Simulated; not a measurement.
Input (wB97X/def2-TZVPD):

Input:
```yaml
crystal:
  periodic: [false, false, false]
  atoms:
    - {symbol: C, position_ang: [-1.14269188, 0.06866583, -0.23102250]}
    - {symbol: C, position_ang: [0.20737104, -0.39662330, 0.21798818]}
    - {symbol: C, position_ang: [1.40174421, 0.05734840, 0.21850893]}
    - {symbol: H, position_ang: [-1.58654929, -0.60892602, -0.97353852]}
    - {symbol: H, position_ang: [-1.12026258, 1.08461036, -0.69271738]}
    - {symbol: H, position_ang: [-1.86120950, 0.11188492, 0.59923934]}
    - {symbol: H, position_ang: [1.76948119, 1.03608515, -0.16583108]}
basis:
  gaussian:
    orbitals: def2-TZVPD
hamiltonian:
  xc: {name: wB97X}
total_charge: -1
magnetization: {spin_polarized: true, initial_magnetization: 1}
```

Output:

```
WARN dft: RAYON_NUM_THREADS=1 ignored (pool sized by the plan → 1); use --threads N
Functional definition: wB97X
integrals: 0.05 GiB planned
726 factors; their error is unknown
integrals: 0.09 GiB planned
285 factors; integrals over basis functions are off by at most 1.3e-5 eV
mean field: 0.77 GiB planned
mean field evaluation 1: about -3170.7036 eV, gradient 1.8e1 eV
mean field evaluation 2: about -3171.2824 eV, gradient 1.6e1 eV
mean field evaluation 4: about -3172.6251 eV, gradient 1.6e0 eV
mean field evaluation 8: about -3172.6511 eV, gradient 8.1e-2 eV
mean field evaluation 16: about -3172.6380 eV, gradient 1.8e-3 eV
mean field -3172.63804293 eV, -116.5922975863 hartree, gradient 8.7e-5 eV, S^2 0.759465; 0 other end points of the search recorded, 0 dependent functions left out
reference -3172.63802425 eV, -116.5922968999 hartree; 12, 11 occupied and 135, 136 virtual orbitals, 726 factors
Total energy: -3172.63802425 eV, -116.5922968999 hartree
```
